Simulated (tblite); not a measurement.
C5H13P.
Numbering: `[CH3:1][CH2:2][PH:3][CH:4]([CH3:5])[CH3:6]` (hydrogens: H7, H8, H9 on C1; H10, H11 on C2; H12 on P3; H13 on C4; H14, H15, H16 on C5; H17, H18, H19 on C6)

Computed geometry: GFN2-xTB, gas phase.

List the bond lengths, angles and torsions at this level.

```
                   bond  length (bohr)   order
                  C1–C2          2.879  single
                  C2–P3          3.524  single
                  P3–C4          3.552  single
           C4–C5, C4–C6          2.883  single
    C1–H7, C1–H8, C1–H9          2.057  single
         C2–H10, C2–H11          2.067  single
                 P3–H12          2.656  single
                 C4–H13          2.074  single
C5–H14 and 5 like bonds          2.057  single
```

Bonds in one row agree within 0.02 bohr and their mean is given. Orders are formal, as drawn. A selection of angles:
```
     angle  degrees
  C2–C1–H7    110.7
  C2–C1–H9    110.4
  H7–C1–H8    108.5
  H8–C1–H9    108.6
  C1–C2–P3    110.9
 C1–C2–H10    110.6
 C1–C2–H11    109.5
 P3–C2–H10    109.9
 P3–C2–H11    107.7
H10–C2–H11    108.2
  C2–P3–C4     99.3
 C2–P3–H12     94.6
 C4–P3–H12     94.1
  P3–C4–C5    108.9
 P3–C4–H13    108.6
  C5–C4–C6    110.7
 C5–C4–H13    109.2
 C4–C5–H14    110.3
 C4–C5–H15    110.8
H14–C5–H15    108.2
```

Torsions: C1–C2–P3–C4 -162° (antiperiplanar); C2–P3–C4–C5 162° (antiperiplanar). The mirror-image conformer, all signs reversed, is as good.

P3 (phosphine phosphorus) is pyramidal (angles 99.3°, 94.6° and 94.1°, sum 288.0°, 0.86 Å off the plane of its three neighbours). All 3 C–C bonds measure 1.523 to 1.526 Å. Of the pairs four or more bonds apart, H10···H13 is among the closest relative to their van der Waals radii: 2.40 Å, 100 % of the sum of Bondi's values.

Point group: C1 (no symmetry element, even within 0.4 Å). Its GFN2-xTB frequencies are all real (lowest 59 cm⁻¹). The numbers are those of one conformer. 3 starts were optimised and ended at 0.00, 0.01 and 1.13 kcal/mol (GFN2-xTB); the lowest of these is shown.

Time: 0.71 s wall. Hardware: an Arm Neoverse V1 with one thread, shared host with 32 logical CPUs at a one-minute load of 13. That covers the optimisation of the geometry.
